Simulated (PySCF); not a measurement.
**AlH2ClF− (SMILES [F][AlH2-][Cl]): FCI/STO-6G**

Aim: the vertical ionisation energy of AlH2ClF− at FCI/STO-6G, from 2 runs. The job is set up through a Python script.

The calculation is run with PySCF 2.14.0.

5 further runs of the same task are left out: 5 set aside as unsound or not needed.

## (1) The system as given

AlH2ClF− has 5 atoms, charge -1, and is taken as a singlet. SMILES: `[F][AlH2-][Cl]`. Geometry: a GFN2-xTB relaxation, a rough one for these elements and not checked as a minimum.

Bond lengths: F1–Al2 1.693 Å, Al2–Cl3 2.112 Å, Al2–H4 1.585 Å, Al2–H5 1.585 Å. Angles: F1–Al2–Cl3 110.6°, F1–Al2–H4 109.3°, F1–Al2–H5 109.3°, Cl3–Al2–H4 107.1°, Cl3–Al2–H5 107.2°, H4–Al2–H5 113.5°.

## (2) The energy at FCI/STO-6G

The input, calc.py:

```python
# [F][AlH2-][Cl]
from pyscf import gto, scf, mcscf
from pyscf import fci

molecule = gto.M(
    atom=[
    ('F', (-1.193270, 0.114160, 1.228710)),
    ('Al', (-0.086940, 0.062310, -0.052380)),
    ('Cl', (1.653880, -0.992940, 0.511330)),
    ('H', (-0.732650, -0.721820, -1.269020)),
    ('H', (0.358980, 1.538300, -0.418630)),
],
    charge=-1,
    basis='sto-6g',
    verbose=4,
    max_memory=1860,
)

hf = scf.RHF(molecule)
hf.conv_tol = 1e-10
hf.kernel()
if not hf.converged:
    hf = hf.newton().run(hf.mo_coeff, hf.mo_occ)

cas = mcscf.CASCI(hf, hf.mo_coeff.shape[-1] - 11, (molecule.nelec[0] - 11, molecule.nelec[1] - 11))  # full CI above the frozen core
cas.fcisolver = fci.direct_spin0.FCI(molecule)  # even spin states alone
cas.kernel()
print('<S^2> = %.4f' % cas.fcisolver.spin_square(cas.ci, cas.ncas, cas.nelecas)[0])
energy = cas.e_tot
print('E(%s) = %.9f' % ('FCI', energy))
```

On the command line:

```
$ OMP_NUM_THREADS=1 python calc.py
```

The log of the run:

```text
PySCF version 2.14.0

[INPUT] num. atoms = 5
[INPUT] num. electrons = 42
[INPUT] charge = -1
[INPUT] spin (= nelec alpha-beta = 2S) = 0
[INPUT] symmetry False subgroup None
[INPUT] Mole.unit = angstrom
[INPUT] Symbol           X                Y                Z      unit          X                Y                Z       unit  Magmom
[INPUT]  1 F     -1.193270000000   0.114160000000   1.228710000000 AA   -2.254953492660   0.215731134380   2.321925386514 Bohr   0.0
[INPUT]  2 Al    -0.086940000000   0.062310000000  -0.052380000000 AA   -0.164292789270   0.117748834822  -0.098983854405 Bohr   0.0
[INPUT]  3 Cl     1.653880000000  -0.992940000000   0.511330000000 AA    3.125380242896  -1.876384658126   0.966273659274 Bohr   0.0
[INPUT]  4 H     -0.732650000000  -0.721820000000  -1.269020000000 AA   -1.384507845163  -1.364042111234  -2.398100246596 Bohr   0.0
[INPUT]  5 H      0.358980000000   1.538300000000  -0.418630000000 AA    0.678373884196   2.906965697418  -0.791096047527 Bohr   0.0

nuclear repulsion = 136.186831982368
number of shells = 15
number of NR pGTOs = 150
number of NR cGTOs = 25
basis = sto-6g
ecp = {}

******** <class 'pyscf.scf.hf.RHF'> ********
method = RHF
initial guess = minao
damping factor = 0
level_shift factor = 0
DIIS = <class 'pyscf.scf.diis.CDIIS'>
diis_start_cycle = 1
diis_space = 8
diis_damp = 0
SCF conv_tol = 1e-10
SCF conv_tol_grad = None
SCF max_cycles = 50
direct_scf = True
direct_scf_tol = 1e-13
Set gradient conv threshold to 1e-05
Initial guess from minao.
init E= -798.513847452185
  HOMO = -0.335798232647684  LUMO = 0.233375364880133  gap/eV = 15.48800
cycle= 1 E= -799.083289116415  delta_E= -0.569  |g|= 0.315  |ddm|= 2.17
  HOMO = -0.0129097817144063  LUMO = 0.699690040739255  gap/eV = 19.39083
cycle= 2 E= -799.13661430287  delta_E= -0.0533  |g|= 0.054  |ddm|= 0.656
  HOMO = -0.0785195709966641  LUMO = 0.725732587547074  gap/eV = 21.88482
cycle= 3 E= -799.138258323766  delta_E= -0.00164  |g|= 0.0155  |ddm|= 0.107
  HOMO = -0.079336134104665  LUMO = 0.725964530127797  gap/eV = 21.91335
cycle= 4 E= -799.138439314872  delta_E= -0.000181  |g|= 0.00233  |ddm|= 0.044
  HOMO = -0.0794018112417308  LUMO = 0.726335260800979  gap/eV = 21.92522
cycle= 5 E= -799.138443435568  delta_E= -4.12e-06  |g|= 0.000447  |ddm|= 0.00664
  HOMO = -0.0794511140038497  LUMO = 0.726325658667317  gap/eV = 21.92630
cycle= 6 E= -799.138443587133  delta_E= -1.52e-07  |g|= 2.38e-05  |ddm|= 0.00141
  HOMO = -0.0794474556033178  LUMO = 0.726326159789782  gap/eV = 21.92622
cycle= 7 E= -799.138443587511  delta_E= -3.78e-10  |g|= 4.15e-06  |ddm|= 6.35e-05
  HOMO = -0.0794473916918996  LUMO = 0.726325998594346  gap/eV = 21.92621
cycle= 8 E= -799.138443587526  delta_E= -1.52e-11  |g|= 1.14e-06  |ddm|= 1.19e-05
  HOMO = -0.0794474105032426  LUMO = 0.726325987369297  gap/eV = 21.92621
Extra cycle  E= -799.138443587526  delta_E= -1.14e-13  |g|= 5.25e-07  |ddm|= 2.49e-06
converged SCF energy = -799.138443587526

******** <class 'pyscf.mcscf.casci.CASCI'> ********
CAS (10e+10e, 14o), ncore = 11, nvir = 0
natorb = False
canonicalization = True
sorting_mo_energy = False
******** <class 'pyscf.fci.direct_spin0.FCISolver'> ********
max. cycles = 100
conv_tol = 1e-10
davidson only = False
linear dependence = 1e-14
level shift = 0.001
max iter space = 12
nroots = 1
pspace_size = 400
spin = None
Density matrix diagonal elements [1.99805662 1.99925627 1.98667679 1.9918872  1.99324197 1.98825843
 1.99883481 1.99510533 1.9867436  1.98157175 0.02414282 0.0191344
 0.01776245 0.01932756]
CASCI converged
CASCI E = -799.195363448820  E(CI) = -68.6366015551120  S^2 = 0.0000000
<S^2> = 0.0000
E(FCI) = -799.195363449
```

Run time: 19 s. Hardware: 1 thread of Arm Neoverse V2, shared host; peak memory 0.34 GiB.

## (3) Doublet neutral AlH2ClF, same level

The input, job.py:

```python
from pyscf import gto, scf, mcscf

system = gto.Mole()
system.atom = '''
F     -2.254953     0.215731     2.321925
Al    -0.164293     0.117749    -0.098984
Cl     3.125380    -1.876385     0.966274
H     -1.384508    -1.364042    -2.398100
H      0.678374     2.906966    -0.791096
'''
system.spin = 1
system.max_memory = 1860
system.verbose = 3
system.unit = 'bohr'
system.basis = 'sto-6g'
system.build()

mf = scf.ROHF(system)
mf.conv_tol = 1e-10
mf.kernel()
if not mf.converged:
    mf = mf.newton().run(mf.mo_coeff, mf.mo_occ)

cas = mcscf.CASCI(mf, mf.mo_coeff.shape[-1] - 11, (system.nelec[0] - 11, system.nelec[1] - 11))  # full CI above the frozen core
cas.fix_spin_(ss=0.75)
cas.kernel()
e_final = cas.e_tot
print('E(%s) = %.9f' % ('FCI', e_final))
```

On the command line:

```
$ OMP_NUM_THREADS=1 python job.py
```

The log of the run:

```text
SCF not converged.
SCF energy = -799.062111888522
converged SCF energy = -799.106751906499
CASCI E = -799.174628145408  E(CI) = -68.6123924053740  S^2 = 0.7500000
E(FCI) = -799.174628145
```

Run time: 83 s. Hardware: 1 thread of Arm Neoverse V2, shared host; peak memory 0.56 GiB.

## (4) Outcome

Level: FCI/STO-6G, 11 core orbitals frozen.

| quantity | value |
| --- | --- |
| singlet AlH2ClF−: total energy | -799.19536 Eh |
| singlet AlH2ClF−: HOMO energy (Hartree–Fock orbitals) | -2.16 eV |
| singlet AlH2ClF−: LUMO energy (Hartree–Fock orbitals) | 19.76 eV |
| singlet AlH2ClF−: HOMO–LUMO gap (to an unbound level, set by the basis) | 21.93 eV |
| singlet AlH2ClF−: correlation energy (11 core orbitals frozen) | -56.9 mEh |
| doublet neutral AlH2ClF: total energy | -799.17463 Eh |
| doublet neutral AlH2ClF: dipole moment (Hartree–Fock density) | 6.23 D |
| doublet neutral AlH2ClF: correlation energy (11 core orbitals frozen) | -67.9 mEh |
| vertical detachment energy (to the doublet neutral) | 0.564 eV |

Removing an electron at fixed nuclei costs 0.56 eV (54.4 kJ/mol). In a minimal basis such a difference can be off by several eV, whatever the method.
